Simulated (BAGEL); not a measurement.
# C3H7F (1-fluoropropane): levels of theory compared

Aim: a comparison of 4 runs (HF/6-31G*, B3LYP/6-31G*, PBE0/6-31G*, RI-MP2/6-31G*) of C3H7F (1-fluoropropane). 

The calculation is run with BAGEL 1.2.2.

3 further runs of the same task are left out: 2 that didn't finish, 1 set aside as unsound or not needed.

## 1. The system as given

C3H7F has 11 atoms, charge 0, and is taken as a singlet. As SMILES, `CCCF`. The shape is that of a PBE0-D4/def2-TZVP optimisation. This is one conformer, not always the lowest.

Bond lengths: C1–C2 1.519 Å, C2–C3 1.507 Å, C3–F4 1.387 Å, C1–H5 1.091 Å, C1–H6 1.092 Å, C1–H7 1.094 Å, C2–H8 1.095 Å, C2–H9 1.096 Å, C3–H10 1.096 Å, C3–H11 1.094 Å. Some angles: C1–C2–C3 113.2°, C2–C3–F4 110.4°, C1–C2–H8 110.4°, C1–C2–H9 110.4°, C3–C2–H8 108.6°, C3–C2–H9 107.4°, C2–C1–H5 110.9°, C2–C1–H6 111.2°, C2–C1–H7 111.1°, C2–C3–H10 111.3°.

## 2. A single-point energy at HF/6-31G(d) (density fitting with cc-pvqz-jkfit, spherical functions) (run 1)

hf.json reads:

```json
{ "bagel": [

{
  "title": "molecule",
  "basis": "6-31gs.json",
  "df_basis": "cc-pvqz-jkfit",
  "angstrom": true,
  "geometry": [
    { "atom": "C", "xyz": [   -0.289630,    1.245420,   -0.153930 ] },
    { "atom": "C", "xyz": [    0.471690,   -0.044890,   -0.403110 ] },
    { "atom": "C", "xyz": [    0.008430,   -1.183980,    0.468130 ] },
    { "atom": "F", "xyz": [   -1.317730,   -1.489300,    0.199580 ] },
    { "atom": "H", "xyz": [   -1.357130,    1.107780,   -0.334920 ] },
    { "atom": "H", "xyz": [    0.062640,    2.044560,   -0.809030 ] },
    { "atom": "H", "xyz": [   -0.166470,    1.581680,    0.879430 ] },
    { "atom": "H", "xyz": [    0.378320,   -0.346810,   -1.451230 ] },
    { "atom": "H", "xyz": [    1.541500,    0.099250,   -0.213770 ] },
    { "atom": "H", "xyz": [    0.073180,   -0.923890,    1.530510 ] },
    { "atom": "H", "xyz": [    0.595200,   -2.089830,    0.288350 ] }
  ]
},
{ "title": "hf" },
{ "title": "print", "file": "orbitals.molden", "orbitals": true }

]}
```

The basis set 6-31G* is read from a file made from the Basis Set Exchange's data (not shown).

Run with:

```sh
$ BAGEL_NUM_THREADS=1 BAGEL hf.json > hf.out
```

Log:

```text
* using 1 threads per process

  ===============================================================
  ===============================================================

  *** Geometry ***

  { "atom" : "C", "xyz" : [     -0.547321,      2.353503,     -0.290886 ] },
  { "atom" : "C", "xyz" : [      0.891365,     -0.084830,     -0.761767 ] },
  { "atom" : "C", "xyz" : [      0.015930,     -2.237398,      0.884637 ] },
[... 7 lines of this table left out ...]
  { "atom" : "H", "xyz" : [      1.124765,     -3.949206,      0.544903 ] },

  Number of auxiliary basis functions:      781

  Since a DF basis is specified, we compute 2- and 3-index integrals:
    o Being stored without compression. Storage requirement is 0.031 GB

  Number of basis functions:       70
  Number of electrons      :       34

    * METHOD: MOLECULE                             0.73

  *** RHF ***

  === Nuclear Repulsion ===
   130.7443692353

      * DIIS with orbital gradients will be used.

  === RHF iteration (6-31gs.json) ===
      0       -216.96611283          0.01905446           0.10
      1       -217.07870066          0.00929747           0.11
      2       -217.10843348          0.00204379           0.11
[... 8 lines of this table left out ...]
     11       -217.11019867          0.00000001           0.10
    * SCF iteration converged.

    * Permanent dipole moment:
           (   -0.730441,    -0.233617,    -0.080530) a.u.

    * METHOD: HF                                   1.47

    * METHOD: PRINT                                0.01

  ===============================================================
```

Run time: 2.4 s. Hardware: 1 thread of Arm Neoverse V1, shared host.

## 3. A single-point energy at B3LYP/6-31G(d) (density fitting with cc-pvqz-jkfit, spherical functions) (run 2)

calc.json reads:

```json
{ "bagel" : [

{
  "title" : "molecule",
  "basis" : "6-31gs.json",
  "df_basis" : "cc-pvqz-jkfit",
  "angstrom" : "true",
  "geometry" : [
    { "atom" : "C", "xyz" : [      -0.289630,       1.245420,      -0.153930 ] },
    { "atom" : "C", "xyz" : [       0.471690,      -0.044890,      -0.403110 ] },
    { "atom" : "C", "xyz" : [       0.008430,      -1.183980,       0.468130 ] },
    { "atom" : "F", "xyz" : [      -1.317730,      -1.489300,       0.199580 ] },
    { "atom" : "H", "xyz" : [      -1.357130,       1.107780,      -0.334920 ] },
    { "atom" : "H", "xyz" : [       0.062640,       2.044560,      -0.809030 ] },
    { "atom" : "H", "xyz" : [      -0.166470,       1.581680,       0.879430 ] },
    { "atom" : "H", "xyz" : [       0.378320,      -0.346810,      -1.451230 ] },
    { "atom" : "H", "xyz" : [       1.541500,       0.099250,      -0.213770 ] },
    { "atom" : "H", "xyz" : [       0.073180,      -0.923890,       1.530510 ] },
    { "atom" : "H", "xyz" : [       0.595200,      -2.089830,       0.288350 ] }
  ]
},

{ "title" : "ks", "xc_func" : "b3lyp" },

{ "title" : "print", "file" : "orbitals.molden", "orbitals" : "true" }

]}
```

The basis set 6-31G* is read from a file made from the Basis Set Exchange's data (not shown).

Run with:

```sh
$ BAGEL_NUM_THREADS=1 BAGEL calc.json > calc.out
```

Log:

```text
* using 1 threads per process

  ===============================================================
  ===============================================================

  *** Geometry ***

  { "atom" : "C", "xyz" : [     -0.547321,      2.353503,     -0.290886 ] },
  { "atom" : "C", "xyz" : [      0.891365,     -0.084830,     -0.761767 ] },
  { "atom" : "C", "xyz" : [      0.015930,     -2.237398,      0.884637 ] },
[... 7 lines of this table left out ...]
  { "atom" : "H", "xyz" : [      1.124765,     -3.949206,      0.544903 ] },

  Number of auxiliary basis functions:      781

  Since a DF basis is specified, we compute 2- and 3-index integrals:
    o Being stored without compression. Storage requirement is 0.031 GB

  Number of basis functions:       70
  Number of electrons      :       34

    * METHOD: MOLECULE                             0.73

  *** Kohn-Sham DFT ***

    * Removing 21676 points whose weight is below 1.00e-10
    * Grid points: 142290

  === Nuclear Repulsion ===
   130.7443692353

       - DIIS with orbital gradients will be used.

  === KS iteration (b3lyp / 6-31gs.json) ===
      0       -185.20625101          0.16017815           0.41
      1       -136.24891085          0.18027566           0.41
      2       -155.03921733          0.23240286           0.41
[... 14 lines of this table left out ...]
     17       -218.36740646          0.00000000           0.40
    * SCF iteration converged.

    * Permanent dipole moment:
           (   -0.606535,    -0.206737,    -0.055969) a.u.

    * METHOD: KS                                   7.92

    * METHOD: PRINT                                0.01

  ===============================================================
```

Run time: 9 s. Hardware: 1 thread of Arm Neoverse V1, shared host; peak memory 0.47 GiB.

Run 3 isn't shown in full; the table further down has it.

## 4. The energy at RI-MP2/6-31G(d) (density fitting with cc-pvqz-jkfit, spherical functions) (run 4)

job.json reads:

```json
{ "bagel" : [

{
  "title" : "molecule",
  "basis" : "6-31gs.json",
  "df_basis" : "cc-pvqz-jkfit",
  "angstrom" : true,
  "geometry" : [
    { "atom" : "C", "xyz" : [      -0.289630,       1.245420,      -0.153930 ] },
    { "atom" : "C", "xyz" : [       0.471690,      -0.044890,      -0.403110 ] },
    { "atom" : "C", "xyz" : [       0.008430,      -1.183980,       0.468130 ] },
    { "atom" : "F", "xyz" : [      -1.317730,      -1.489300,       0.199580 ] },
    { "atom" : "H", "xyz" : [      -1.357130,       1.107780,      -0.334920 ] },
    { "atom" : "H", "xyz" : [       0.062640,       2.044560,      -0.809030 ] },
    { "atom" : "H", "xyz" : [      -0.166470,       1.581680,       0.879430 ] },
    { "atom" : "H", "xyz" : [       0.378320,      -0.346810,      -1.451230 ] },
    { "atom" : "H", "xyz" : [       1.541500,       0.099250,      -0.213770 ] },
    { "atom" : "H", "xyz" : [       0.073180,      -0.923890,       1.530510 ] },
    { "atom" : "H", "xyz" : [       0.595200,      -2.089830,       0.288350 ] }
  ]
},

{
  "title" : "hf"
},

{
  "title" : "mp2",
  "ncore" : 4
}

]}
```

The basis set 6-31G* is read from a file made from the Basis Set Exchange's data (not shown).

Run with:

```sh
$ BAGEL_NUM_THREADS=1 BAGEL job.json > job.out
```

Log:

```text
* using 1 threads per process

  ===============================================================
  ===============================================================

  *** Geometry ***

  { "atom" : "C", "xyz" : [     -0.547321,      2.353503,     -0.290886 ] },
  { "atom" : "C", "xyz" : [      0.891365,     -0.084830,     -0.761767 ] },
  { "atom" : "C", "xyz" : [      0.015930,     -2.237398,      0.884637 ] },
[... 7 lines of this table left out ...]
  { "atom" : "H", "xyz" : [      1.124765,     -3.949206,      0.544903 ] },

[... 23 lines left out ...]
    * SCF iteration converged.
[... 1 line left out ...]
    * Permanent dipole moment:
[... 2 lines left out ...]
    * METHOD: HF                                   1.42

  *** RHF ***

  === Nuclear Repulsion ===
   130.7443692353

      * DIIS with orbital gradients will be used.

  === RHF iteration (6-31gs.json) ===
      0       -217.11019867          0.00000000           0.10
    * SCF iteration converged.

    * Permanent dipole moment:
           (   -0.730441,    -0.233617,    -0.080530) a.u.

  === DF-MP2 calculation ===

    * freezing 4 orbitals
    * 3-index integral transformation done
    * assembly done

      MP2 correlation energy:   -0.5580816007      0.08

      MP2 total energy:       -217.6682802683

    * METHOD: MP2                                  0.30

  ===============================================================
```

Run time: 2.6 s. Hardware: 1 thread of Arm Neoverse V1, shared host.

## 5. The series

```
run                                                                    level  frozen core orbitals  energy (Eh)  dipole moment (D)  HOMO energy (eV)  LUMO energy (eV)  wall time
  1      HF/6-31G* (density fitting with cc-pvqz-jkfit, spherical functions)                     –  -217.110199               1.96            -13.05              6.38      2.4 s
  2   B3LYP/6-31G* (density fitting with cc-pvqz-jkfit, spherical functions)                     –  -218.367406               1.63             -8.64              2.60        9 s
  3    PBE0/6-31G* (density fitting with cc-pvqz-jkfit, spherical functions)                     –  -218.121316               1.67             -8.94              2.95      8.7 s
  4  RI-MP2/6-31G* (density fitting with cc-pvqz-jkfit, spherical functions)                     4  -217.668280                  –                 –                 –      2.6 s
```

## 6. Summary of results

```
                                          quantity          value
                               run 4: total energy  -217.66828 Eh
run 4: correlation energy (4 core orbitals frozen)     -558.1 mEh
```

In words: Over runs 1, 2, 3 the dipole moment (its size) runs from 1.63 D (B3LYP/6-31G*) to 1.96 D (HF/6-31G*). Over runs 1, 2, 3 the HOMO–LUMO gap runs from 11.24 eV (B3LYP/6-31G*) to 19.43 eV (HF/6-31G*). Exact exchange widens orbital gaps. Totals of different functionals can't be ranked against each other. All runs together took 23 s, the longest 9 s.
